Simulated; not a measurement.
in.yaml

```yaml
crystal:
  periodic: [false, false, false]
  atoms:
    - {symbol: Be, position_ang: [0.000000, 0.000000, 0.172800]}
    - {symbol: Na, position_ang: [0.000000, 0.000000, -2.504600]}
    - {symbol: H, position_ang: [0.000000, 0.000000, 2.331800]}
basis:
  gaussian: {orbitals: def2-mTZVP}
magnetization: {spin_polarized: false}
hamiltonian: {xc: {name: B3LYP}}
correlation: {method: fic_mrcisd_q, electrons: outside_noble_gas}
accuracy: high
scf: {omitted_lower_state_checks: [cluster_reference]}
```

```sh
$ dft run in.yaml --threads 1 --pin off --events-out ev --progress --plain --max-ram 2393MiB
```

Problem. How does this run end?

Solution. Refused. The input was made wrong on purpose (method needs an active space), so the run isn't a sound calculation of what was asked.
```
Error: this correlation method needs an active space: name one as the reference
```

Time and hardware: the CCSD(T)/def2-mTZVP run behind this (3 atoms in its input) lasted 0.03 s of wall time on one thread of Intel Xeon at 2.6 GHz. The host was shared, and the program was a development build.
